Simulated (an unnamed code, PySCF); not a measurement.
This unnamed-code input computes a PBE0/def2-TZVPD energy:

Unnamed-code input:
```yaml
crystal:
  periodic: [false, false, false]
  atoms:
    - {symbol: Al, position_ang: [-0.00000000, 0.00000000, 0.00000000]}
    - {symbol: Cl, position_ang: [-1.74959185, -1.11322125, -0.16357785]}
    - {symbol: Cl, position_ang: [0.08094024, 1.92977772, -0.77233253]}
    - {symbol: Cl, position_ang: [1.66865161, -0.81655647, 0.93591038]}
basis:
  gaussian:
    orbitals: def2-TZVPD
hamiltonian:
  xc: {name: PBE0}
total_charge: 1
magnetization: {spin_polarized: true, initial_magnetization: 1}
output: {forces: true}
```

Problem. Write an input for the same energy in PySCF and say what it gives.

Solution. 
```python
from pyscf import gto, scf, dft

mol = gto.M(
    atom='''
    Al   -0.00000000    0.00000000    0.00000000
    Cl   -1.74959185   -1.11322125   -0.16357785
    Cl    0.08094024    1.92977772   -0.77233253
    Cl    1.66865161   -0.81655647    0.93591038
    ''',
    basis='def2-tzvpd',
    charge=1,
    spin=1,
    verbose=4,
)

mf = dft.UKS(mol, xc='pbe0').density_fit(auxbasis='def2-universal-jkfit')
mf.grids.level = 3
mf.conv_tol = 1e-9
mf.max_cycle = 100
mf.max_memory = 1500
mf.kernel()
if not mf.converged:
    mf = mf.newton()
    mf.kernel(mf.make_rdm1())
for _ in range(2):
    mo, _, stable, _ = mf.stability(return_status=True)
    if stable:
        break
    mf.kernel(mf.make_rdm1(mo, mf.mo_occ))
mf.analyze()
```
It gives -1622.30874 Eh, and the unnamed code -1622.30871 Eh, a difference of 0.03 mEh, from the treatment of integrals and grids.
